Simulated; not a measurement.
Saddle point of CH4N2S, closed shell (CH₄N₂S ([NH][C]([NH2])[SH]) → CH₄N₂S ([NH][C]([NH2])[SH]); bonds formed: H1–N5; bonds broken: H1–N2), PBE0-D4/def2-TZVP structure:

H1  (-0.205, -1.349, 0.755)
N2  (-0.094, -1.033, -0.548)
C3  (-0.031, 0.117, 0.099)
S4  (0.125, 1.735, -0.539)
N5  (-0.135, -0.167, 1.383)
H6  (-0.504, -1.087, -1.470)
H7  (0.538, 1.367, -1.762)
H8  (0.306, 0.416, 2.083)
(Å)

Energies are electronic, without zero-point energy. Barriers and step energies count from the start structure reached by relaxing down the imaginary mode; all methods use the PBE0-D4 structures, on which another method's saddle can fall below an end. Computed with an electronic-structure code (basis: def2-TZVPP, with def2-QZVPP for the basis limit); correlated methods freeze the cores. B3LYP uses VWN-RPA correlation. Extrapolation: Hartree–Fock as exp(−7.88 √X), correlation as X^−2.97.

```csv
method,barrier (kJ/mol),step energy (kJ/mol)
SPW92,149.6,-0.9
PBE-D4,166.4,-0.8
BLYP-D4,178.6,-0.8
r2SCAN-D4,180.1,-1.1
B97M-V,192.9,-0.4
PBE0-D4,?,-0.4
B3LYP-D4,191.3,-0.5
r2SCAN0-D4,191.8,-0.6
BHLYP-D4,212.1,-0.1
CAM-B3LYP-D4,194.7,-0.3
wB97X-V,195.5,0.1
wB97M-V,?,0.2
B2PLYP,190.5,-0.5
PBE-QIDH,?,-0.2
RPA on PBE,190.2,0.2
HF,247.2,0.5
MP2,185.2,-0.3
CCSD,205.5,0.5
CCSD(T),194.6,0.3
```

Task: Fill in the withheld barriers. (Judge from chemistry; the value comes from the calculation.)

Result: By the calculation: PBE-QIDH 191.2; wB97M-V 192.6; PBE0-D4 183.7 kJ/mol. Each is the energy of the saddle less that of the start structure, by the same method.

For comparison, the barrier by CCSD(T) at an estimated basis limit (MP2 extrapolated from triple and quadruple zeta, plus CCSD(T) − MP2 in triple zeta) is 193.0 kJ/mol.

The T1 diagnostic stays at or below 0.017.

Labels in which every atom is bracketed show which atoms are joined, not bond orders.

For scale, one of the runs: CCSD(T)/def2-TZVPP, 191 basis functions, launched by `dft run in.yaml --threads 2 --pin off --events-out ev --progress --plain --max-ram 4352MiB`. The run took 64 s on 2 CPU threads of an Arm Neoverse V2 (shared host), with 2.1 GiB of host memory at its peak.
